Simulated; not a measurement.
C₂H₃NO (`NC=C=O`) at its PBE0-D4/def2-TZVP geometry, where that method's forces vanish. Total charge 0; spin multiplicity 1.

```xyz
7

N     0.3607   -0.7894   -0.7544
C    -0.5128    0.1911   -0.1978
C    -0.2184    0.8191    0.9212
O     0.0673    1.3561    1.9079
H     1.2611   -0.4196   -1.0234
H     0.4874   -1.5977   -0.1623
H    -1.4453    0.4404   -0.6910
```

What forces (eV/Å) does r2SCAN-D4/def2-TZVPP give on these atoms? (Best estimate.)

Computed: 
```
N1   0.085 -0.152 -0.132
C2  -0.216  0.103 -0.052
C3  -0.102 -0.174 -0.328
O4   0.162  0.244  0.477
H5   0.045  0.002  0.019
H6   0.034 -0.016  0.032
H7  -0.008 -0.007 -0.017
```

Wall-clock times of runs on this molecule (7 atoms): PBE0-D4/def2-TZVPP single point, 1.4 s; PBE0-D4/def2-TZVP vibrational analysis, 47 s. They ran on 2 threads of Arm Neoverse V2. The hosts were shared, and the program was a development build.
